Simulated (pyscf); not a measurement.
## Hydrogen exchange through a loose PH₄•···PH pair: PH₃ (SMILES P) + PH₂• (SMILES [PH2]) → PH₃ (SMILES P) + PH₂• (SMILES [PH2])

Gas phase, doublet surface, charge 0. Bonds broken: P1–H3, H2–P5. Bonds formed: P1–H2, H3–P5. Single points on ωB97X-D3(BJ)/def2-SVP structures (PySCF, gas phase). Correlated levels are frozen-core, on RHF or UHF. ΔMP2 is the change of the MP2 total energy from the triple- to the quadruple-zeta basis.

Transition state (Å):

```xyz
7

P      1.3918     0.2198    -0.7306
H      1.4267    -1.2879    -0.9886
H      1.5224     1.7423    -0.6094
H      0.0002     0.2948    -0.9806
P     -1.6064    -0.1254     1.7386
H      1.3917     0.0437     0.6743
H     -1.2724     1.2674     1.6684
```

One imaginary mode, 95i cm⁻¹; descent along it reached the two sides named. At the saddle P1 holds four hydrogens and P5 only one: it is a loose pair of PH₄• and PH, with both exchanged hydrogens over 4 Å from P5.

```csv
bond,change,reactant side (Å),saddle,product side
P1–H3,breaks,1.425,1.533,3.5
H2–P5,breaks,1.428,4.2,4.9
P1–H2,forms,3.0,1.530,1.425
H3–P5,forms,5.4,4.3,1.446
```

Electronic energies relative to the separated reactants (eV):

| level | barrier | reaction energy | reverse barrier |
|---|---|---|---|
| ωB97X-D3(BJ)/def2-TZVP | 3.11 | 0.00 | 3.11 |
| PBE/def2-TZVP | 2.88 | 0.00 | 2.88 |
| r²SCAN/def2-TZVP | 2.85 | 0.00 | 2.85 |
| B3LYP-D3(BJ)/def2-TZVP | 2.95 | 0.00 | 2.95 |
| PBE0-D3(BJ)/def2-TZVP | 2.87 | 0.00 | 2.87 |
| M06-2X/def2-TZVP | 3.07 | 0.00 | 3.07 |
| ωB97M-D3(BJ)/def2-TZVP | 3.14 | 0.00 | 3.14 |
| HF/def2-TZVP | 2.61 | 0.00 | 2.61 |
| MP2/def2-QZVPP | 3.12 | 0.00 | 3.12 |
| CCSD/def2-TZVPP | 3.07 | 0.00 | 3.07 |
| CCSD(T)/def2-TZVPP | 3.08 | 0.00 | 3.08 |
| CCSD(T)/def2-TZVPP + ΔMP2(QZVPP) | 3.10 | 0.00 | 3.10 |

With CCSD(T)/def2-TZVPP + ΔMP2(QZVPP) energies and thermal terms (ideal gas, 1 atm, RRHO with modes under 100 cm⁻¹ raised to 100, one conformer, R ln 2 for chiral ones without a mode under 150 cm⁻¹), in eV:

```
T (K)   ΔH‡   ΔG‡    ΔH    ΔG
-----  ----  ----  ----  ----
298    3.05  3.35  0.00  0.00
600    3.07  3.66  0.00  0.00
900    3.11  3.94  0.00  0.00
1200   3.14  4.21  0.00  0.00
```

Another saddle between the same species, by other bonds, lies lower (0.31 eV against 3.14 eV at ωB97M-D3(BJ)/def2-TZVP). The CCSD(T) − MP2 part came from the unnamed code, without density fitting, on the same reference. The saddle was run as a broken-symmetry doublet, in which triplet PH is coupled to the PH₄• radical. Its <S²> is therefore far above the 0.75 of a pure doublet (1.76 in DFT, up to 1.81 in UHF), and all barriers here, the correlated ones too, rest on such spin-mixed references.
